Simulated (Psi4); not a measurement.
**PBE/def2-SVP (sweep point 4) run of BH2F (SMILES BF)**

Aim: the vertical ionisation energy of BH2F at PBE/def2-SVP (sweep point 4), from 2 runs. 

The results are computed with Psi4 1.11.

## Step 1: The system as given

BH2F has 4 atoms, charge 0, and is taken as a singlet. As SMILES, `BF`. Geometry: relaxed at PBE0-D4/def2-TZVP.

Bond lengths: B1–F2 1.317 Å, B1–H3 1.197 Å, B1–H4 1.198 Å. Angles: F2–B1–H3 117.8°, F2–B1–H4 117.8°, H3–B1–H4 124.4°.

## Step 2: A single-point energy at PBE/def2-SVP (sweep point 4)

Contents of calc.inp:

```
memory 1600 MB

molecule mol {
  0 1
  B     -0.027300    -0.004000    -0.030800
  F      1.061200    -0.296700     0.649900
  H     -1.012500    -0.649100     0.186200
  H      0.034200     0.889600    -0.825600
  symmetry c1
}

set {
  puream               true
  scf_type             pk
  dft_radial_points    99
  dft_spherical_points 590
}

energy('pbe/def2-SVP')
```

Launch:

```sh
$ psi4 -n 1 calc.inp calc.out
```

calc.out:

```text
[...]
  Running in c1 symmetry.
[...]
  Nuclear repulsion =   27.175758468175218
[...]
  Multiplicity = 1
[...]
  Nalpha       = 8
  Nbeta        = 8
[...]
    Number of basis functions: 38
[...]
   @RKS iter   1:  -125.62312518271563   -3.74438e-01   8.25991e-03 DIIS/ADIIS
[...]
   @RKS iter   7:  -125.67812224225885   -7.82033e-09   4.22683e-07 DIIS
[...]
    Orbital Energies [Eh]
    ---------------------
    Doubly Occupied:
       1A    -24.284613     2A     -6.577752     3A     -1.103625
       4A     -0.501008     5A     -0.419641     6A     -0.409001
       7A     -0.396809     8A     -0.279424
[...]
  @RKS Final Energy:  -125.67812224225885
   => Energetics <=
    Nuclear Repulsion Energy =             27.1757584681752178
    One-Electron Energy =                -226.9838578757157563
    Two-Electron Energy =                  89.2250785385438974
    DFT Exchange-Correlation Energy =     -15.0951013732622119
    Empirical Dispersion Energy =           0.0000000000000000
    VV10 Nonlocal Energy =                  0.0000000000000000
    Total Energy =                       -125.6781222422588513
[...]
 Multipole Moments:
 ------------------------------------------------------------------------------------
     Multipole            Electronic (a.u.)      Nuclear  (a.u.)        Total (a.u.)
 ------------------------------------------------------------------------------------
 L = 1.  Multiply by 2.5417464519 to convert [e a0] to [Debye]
 Dipole X            :          1.7465972           -1.8791707           -0.1325735
 Dipole Y            :         -0.4698376            0.5054210            0.0355834
 Dipole Z            :          1.0924705           -1.1752995           -0.0828290
 Magnitude           :                                                    0.1603201
[...]
```

It took 2.7 s on 1 thread of AMD EPYC 9R45 (Zen 5), shared host; peak memory 0.45 GiB.

## Step 3: The doublet cation at the same level

Contents of input.dat:

```
memory 1600 mb

molecule geom {
  1 2
  B     -0.027300    -0.004000    -0.030800
  F      1.061200    -0.296700     0.649900
  H     -1.012500    -0.649100     0.186200
  H      0.034200     0.889600    -0.825600
  symmetry c1
}

set globals {
  basis                def2-SVP
  reference            uks
  puream               true
  scf_type             pk
  dft_radial_points    99
  dft_spherical_points 590
  maxiter              150
}

energy("pbe")
```

Launch:

```sh
$ psi4 -i input.dat -o output.dat -n 1
```

output.dat:

```text
[...]
  Running in c1 symmetry.
[...]
  Nuclear repulsion =   27.175758468175218
[...]
  Multiplicity = 2
[...]
  Nalpha       = 8
  Nbeta        = 7
[...]
    Number of basis functions: 38
[...]
   @UKS iter   1:  -125.21814073864756    3.05467e-02   3.93171e-03 ADIIS/DIIS
[...]
   @UKS iter   7:  -125.23601681152320   -5.29745e-07   9.10820e-07 DIIS
[...]
   @S^2 Observed:                7.531386783E-01
[...]
    Orbital Energies [Eh]
    ---------------------
    Alpha Occupied:
       1A    -24.662511     2A     -6.956979     3A     -1.463363
       4A     -0.852149     5A     -0.791029     6A     -0.763919
       7A     -0.748675     8A     -0.661660
    Alpha Virtual:
       9A     -0.398294    10A     -0.201850    11A     -0.179397
      12A     -0.118239    13A     -0.085352    14A     -0.035952
      15A      0.000464    16A      0.096956    17A      0.283772
      18A      0.289357    19A      0.479438    20A      0.623206
      21A      0.716458    22A      0.847224    23A      0.876874
      24A      0.906301    25A      0.939897    26A      1.065770
[...]
  @UKS Final Energy:  -125.23601681152320
   => Energetics <=
    Nuclear Repulsion Energy =             27.1757584681752178
    One-Electron Energy =                -221.2947840217362625
    Two-Electron Energy =                  83.5929267541547603
    DFT Exchange-Correlation Energy =     -14.7099180121169173
    Empirical Dispersion Energy =           0.0000000000000000
    VV10 Nonlocal Energy =                  0.0000000000000000
    Total Energy =                       -125.2360168115232000
[...]
 Multipole Moments:
 ------------------------------------------------------------------------------------
     Multipole            Electronic (a.u.)      Nuclear  (a.u.)        Total (a.u.)
 ------------------------------------------------------------------------------------
 L = 1.  Multiply by 2.5417464519 to convert [e a0] to [Debye]
 Dipole X            :          0.5755869           -1.8791707           -1.3035838
 Dipole Y            :         -0.1547563            0.5054210            0.3506647
 Dipole Z            :          0.3599747           -1.1752995           -0.8153248
 Magnitude           :                                                    1.5770387
[...]
```

It took 3.6 s on 1 thread of AMD EPYC 9R45 (Zen 5), shared host; peak memory 0.45 GiB.

## Step 4: Results

Level: PBE/def2-SVP (sweep point 4).

```
                                          quantity          value
                        singlet BH2F: total energy  -125.67812 Eh
                       singlet BH2F: dipole moment         0.41 D
                         singlet BH2F: HOMO energy       -7.60 eV
                         singlet BH2F: LUMO energy       -2.06 eV
                       singlet BH2F: HOMO–LUMO gap        5.54 eV
                      doublet cation: total energy  -125.23602 Eh
doublet cation: HOMO energy (highest over α and β)      -18.00 eV
 doublet cation: LUMO energy (lowest over α and β)      -16.49 eV
                              doublet cation: ⟨S²⟩          0.753
vertical ionisation energy (to the doublet cation)      12.030 eV
```

**Reading.** Removing an electron at fixed nuclei costs 12.03 eV (1161 kJ/mol). −ε(HOMO) before ionisation, 7.60 eV, is 4.43 eV below this ionisation energy.
